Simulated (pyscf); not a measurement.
Thermochemistry of product channels of Cl–HfH(Cl)–Cl on the singlet surface, in kcal/mol, from CCSD(T)/def2-TZVPP + ΔMP2(QZVPP) energies (ideal gas, 1 atm, RRHO with modes under 100 cm⁻¹ raised to 100, one conformer, R ln 2 for rigid chiral ones). Optimised with ωB97X-D3(BJ)/def2-SVP in PySCF. MP2 and CC: frozen core, UHF for open shells. ΔMP2 is the change of the MP2 total energy from the triple- to the quadruple-zeta basis.

```json
[
 {"products": "chlorine (Cl–Cl) + Cl–HfH [singlet]", "ΔE": "…", "ΔH(298 K)": "+190.5", "ΔG(298 K)": "+180.0", "ΔG(900 K)": "…"},
 {"products": "hydrogen chloride (HCl) + Cl–Hf–Cl [singlet]", "ΔE": "+90.0", "ΔH(298 K)": "+90.1", "ΔG(298 K)": "+80.4", "ΔG(900 K)": "+61.5"}
]
```

Task: Complete the blanks.

Result: 
- chlorine (Cl–Cl) + Cl–HfH [singlet], ΔE: +192.1
- chlorine (Cl–Cl) + Cl–HfH [singlet], ΔG(900 K): +159.5

These are energies of the channels, which say nothing of barriers. 2 of the closed-shell references are unstable towards spin polarisation; treat their single-reference values with care. The CCSD(T) − MP2 part came from the unnamed code, without density fitting, on the same reference. The frozen core leaves the outer d or s,p core shells of the metals and heavy elements correlated in the MP2 and CC values, and def2-TZVPP describes them poorly, which can shift differences by a few kcal/mol. Elements past Kr carry the def2 core potentials, without spin-orbit coupling.
